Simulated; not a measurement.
Start from `C=CC(C)CC` and change one atom or group to get `CCC(C)Cl`.

PBE0-D4/def2-TZVP geometries, multiplicity 1. Each molecule was computed in one conformer, which needn't be the lowest.

| property | `C=CC(C)CC` |
| --- | --- |
| HOMO–LUMO gap (ωB97M-V/def2-TZVPP) / eV | 12.10 |
| LUMO energy (ωB97M-V/def2-TZVPP) / eV | 2.46 |
| size of the dipole moment (ωB97M-V/def2-TZVPP) / D | 0.34 |
| HOMO–LUMO gap (B3LYP/def2-TZVPP) / eV | 7.30 |
| HOMO energy (PBE0/def2-TZVPP) / eV | -7.37 |
| LUMO energy (PBE/def2-TZVPP) / eV | -0.65 |

(1) Give the same properties after the change, and the shifts. (An estimate is asked.)

Answers

(1) The program gave:
```
                                          property  `CCC(C)Cl`  shift
           HOMO–LUMO gap (ωB97M-V/def2-TZVPP) / eV       13.15   1.05
             LUMO energy (ωB97M-V/def2-TZVPP) / eV        2.60   0.14
size of the dipole moment (ωB97M-V/def2-TZVPP) / D        2.08   1.74
             HOMO–LUMO gap (B3LYP/def2-TZVPP) / eV        8.66   1.36
                HOMO energy (PBE0/def2-TZVPP) / eV       -8.22  -0.85
                 LUMO energy (PBE/def2-TZVPP) / eV       -0.13   0.52
```

With PBE0 the HOMO falls by 0.85 eV and the LUMO rises by 0.58 eV, so the gap widens by about 1.43 eV. PBE moves the HOMO by -0.56 eV and ωB97M-V by -0.91 eV. Dipoles are sizes alone; their direction can turn.

B3LYP here is the variant with VWN-RPA as its local correlation; programs differ in this.

Positive LUMOs are unbound, so they and the gaps depend on the basis.

Wall times of runs on species here (14 to 18 atoms): PBE0-D4/def2-TZVPP single point (2 runs), 3.1 to 10 s each on 2 to 4 threads, plus one NVIDIA H100 GPU for one of the runs; PBE0-D4/def2-TZVP vibrational analysis, 3.1 min on 4 threads. They ran on AMD EPYC 7R13 or Arm Neoverse V2. The hosts and some GPUs were shared, so the times are rough. The program was a development build.
